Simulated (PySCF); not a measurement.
PySCF input (CCSD(T)/cc-pVDZ):

```python
from pyscf import gto, scf, mp, cc as ccmod

mol = gto.M(
    atom='''
    C     1.53627673    0.57214827    0.32255110
    C     0.05198928    0.83817034    0.12503813
    S    -0.85436042   -0.66617625   -0.25128999
    H    -1.61383760   -0.85876183    0.86582543
    H    -0.11397751    1.50680258   -0.72768466
    H     2.07101338    1.53091325    0.40204664
    H     1.72829395    0.03199031    1.26074749
    H     2.06867853   -0.01403613   -0.46583059
    ''',
    basis='cc-pvdz',
    charge=-1,
    spin=0,
    verbose=4,
)

mf = scf.RHF(mol)
mf.conv_tol = 1e-10
mf.max_cycle = 100
mf.kernel()
mp2 = mp.MP2(mf, frozen=7).run()
cc = ccmod.CCSD(mf, frozen=7)
cc.max_cycle = 100
cc.kernel()
et = cc.ccsd_t()
print(f'E(CCSD(T)) = {cc.e_tot + et:.9f}')
```

Output:

```
PySCF version 2.14.0

[INPUT] verbose = 4
[INPUT] num. atoms = 8
[INPUT] num. electrons = 34
[INPUT] charge = -1
[INPUT] spin (= nelec alpha-beta = 2S) = 0
[INPUT] symmetry False subgroup None
[INPUT] Mole.unit = angstrom
[INPUT] Symbol           X                Y                Z      unit          X                Y                Z       unit  Magmom
[INPUT]  1 C      1.536276730000   0.572148270000   0.322551100000 AA    2.903142271242   1.081203532944   0.609533240177 Bohr   0.0
[INPUT]  2 C      0.051989280000   0.838170340000   0.125038130000 AA    0.098245500613   1.583912388334   0.236287820828 Bohr   0.0
[INPUT]  3 S     -0.854360420000  -0.666176250000  -0.251289990000 AA   -1.614507205468  -1.258890663190  -0.474869258945 Bohr   0.0
[INPUT]  4 H     -1.613837600000  -0.858761830000   0.865825430000 AA   -3.049711073525  -1.622824664930   1.636172934384 Bohr   0.0
[INPUT]  5 H     -0.113977510000   1.506802580000  -0.727684660000 AA   -0.215386278260   2.847444199988  -1.375124712447 Bohr   0.0
[INPUT]  6 H      2.071013380000   1.530913250000   0.402046640000 AA    3.913648088510   2.893006762968   0.759758038902 Bohr   0.0
[INPUT]  7 H      1.728293950000   0.031990310000   1.260747490000 AA    3.266002228243   0.060452924540   2.382467468333 Bohr   0.0
[INPUT]  8 H      2.068678530000  -0.014036130000  -0.465830590000 AA    3.909235861468  -0.026524441549  -0.880292235545 Bohr   0.0

nuclear repulsion = 98.4742444983419
number of shells = 30
number of NR pGTOs = 128
number of NR cGTOs = 71
basis = cc-pvdz
ecp = {}

******** <class 'pyscf.scf.hf.RHF'> ********
method = RHF
initial guess = minao
damping factor = 0
level_shift factor = 0
DIIS = <class 'pyscf.scf.diis.CDIIS'>
diis_start_cycle = 1
diis_space = 8
diis_damp = 0
SCF conv_tol = 1e-10
SCF conv_tol_grad = None
SCF max_cycles = 100
direct_scf = True
direct_scf_tol = 1e-13
Set gradient conv threshold to 1e-05
Initial guess from minao.
init E= -476.242043136268
  HOMO = -0.135137792908659  LUMO = 0.102180584816748  gap/eV = 6.45776
cycle= 1 E= -476.043484314198  delta_E= 0.199  |g|= 0.331  |ddm|=  2.5
  HOMO = 0.0177401053002213  LUMO = 0.362604800965114  gap/eV = 9.38425
cycle= 2 E= -476.081548626759  delta_E= -0.0381  |g|= 0.126  |ddm|= 0.559
  HOMO = -0.0395550439658923  LUMO = 0.358497476678892  gap/eV = 10.83156
cycle= 3 E= -476.086763135595  delta_E= -0.00521  |g|= 0.0449  |ddm|= 0.201
  HOMO = -0.0319136122089803  LUMO = 0.361092648276448  gap/eV = 10.69425
cycle= 4 E= -476.087665108395  delta_E= -0.000902  |g|= 0.0106  |ddm|= 0.0975
  HOMO = -0.0335287280754657  LUMO = 0.361507879748318  gap/eV = 10.74949
cycle= 5 E= -476.087764602083  delta_E= -9.95e-05  |g|= 0.00456  |ddm|= 0.0468
  HOMO = -0.0333132039919728  LUMO = 0.361352307820434  gap/eV = 10.73940
cycle= 6 E= -476.087786286481  delta_E= -2.17e-05  |g|= 0.00167  |ddm|= 0.0264
  HOMO = -0.0334350513057866  LUMO = 0.361378111253043  gap/eV = 10.74341
cycle= 7 E= -476.087790726609  delta_E= -4.44e-06  |g|= 0.000532  |ddm|= 0.0143
  HOMO = -0.0334529238569816  LUMO = 0.36137260068983  gap/eV = 10.74375
cycle= 8 E= -476.08779113109  delta_E= -4.04e-07  |g|= 0.000158  |ddm|= 0.00409
  HOMO = -0.0334489235093209  LUMO = 0.361362722097832  gap/eV = 10.74337
cycle= 9 E= -476.087791157665  delta_E= -2.66e-08  |g|= 5.45e-05  |ddm|= 0.000798
  HOMO = -0.0334474463508818  LUMO = 0.361364526492838  gap/eV = 10.74338
cycle= 10 E= -476.087791160251  delta_E= -2.59e-09  |g|= 1.59e-05  |ddm|= 0.000238
  HOMO = -0.0334463198862087  LUMO = 0.361364238450421  gap/eV = 10.74334
cycle= 11 E= -476.087791160518  delta_E= -2.68e-10  |g|= 4.13e-06  |ddm|= 8.91e-05
  HOMO = -0.0334471717963343  LUMO = 0.361364091110074  gap/eV = 10.74336
cycle= 12 E= -476.087791160538  delta_E= -1.94e-11  |g|= 1.39e-06  |ddm|= 2.26e-05
  HOMO = -0.0334467619682335  LUMO = 0.361364150419313  gap/eV = 10.74335
Extra cycle  E= -476.087791160538  delta_E= 1.14e-13  |g|= 7.11e-07  |ddm|= 4.34e-06
converged SCF energy = -476.087791160538

******** <class 'pyscf.mp.mp2.RMP2'> ********
nocc = 10, nmo = 64
frozen orbitals 7
E(RMP2) = -476.521540403398  E_corr = -0.433749242860841
E(SCS-RMP2) = -476.51958464293  E_corr = -0.431793482392182
E_corr(same-spin) = -0.102352625816339
E_corr(oppo-spin) = -0.331396617044502

******** <class 'pyscf.cc.ccsd.CCSD'> ********
CC2 = 0
CCSD nocc = 10, nmo = 64
frozen orbitals 7
max_cycle = 100
direct = 0
conv_tol = 1e-07
conv_tol_normt = 1e-05
diis_space = 6
diis_start_cycle = 0
diis_start_energy_diff = 1e+09
Init t2, MP2 energy = -476.521540389604  E_corr(MP2) -0.433749229066805
Init E_corr(CCSD) = -0.433749229067097
cycle = 1  E_corr(CCSD) = -0.462756559772602  dE = -0.0290073307  norm(t1,t2) = 0.051517
cycle = 2  E_corr(CCSD) = -0.473425192252107  dE = -0.0106686325  norm(t1,t2) = 0.0163452
cycle = 3  E_corr(CCSD) = -0.476480085486617  dE = -0.00305489323  norm(t1,t2) = 0.00755476
cycle = 4  E_corr(CCSD) = -0.477466006664459  dE = -0.000985921178  norm(t1,t2) = 0.00266618
cycle = 5  E_corr(CCSD) = -0.477357717760798  dE = 0.000108288904  norm(t1,t2) = 0.00164889
cycle = 6  E_corr(CCSD) = -0.477296821495109  dE = 6.08962657e-05  norm(t1,t2) = 0.000627381
cycle = 7  E_corr(CCSD) = -0.477321906339857  dE = -2.50848447e-05  norm(t1,t2) = 0.000263229
cycle = 8  E_corr(CCSD) = -0.477324241762559  dE = -2.3354227e-06  norm(t1,t2) = 7.69367e-05
cycle = 9  E_corr(CCSD) = -0.477322895867165  dE = 1.34589539e-06  norm(t1,t2) = 3.82271e-05
cycle = 10  E_corr(CCSD) = -0.477322303424289  dE = 5.92442877e-07  norm(t1,t2) = 1.62797e-05
cycle = 11  E_corr(CCSD) = -0.477321714776495  dE = 5.88647794e-07  norm(t1,t2) = 7.05342e-06
cycle = 12  E_corr(CCSD) = -0.477321662779363  dE = 5.19971317e-08  norm(t1,t2) = 2.67596e-06
CCSD converged
E(CCSD) = -476.565112823317  E_corr = -0.4773216627793632
CCSD(T) correction = -0.0141106608558491
E(CCSD(T)) = -476.579223484
```
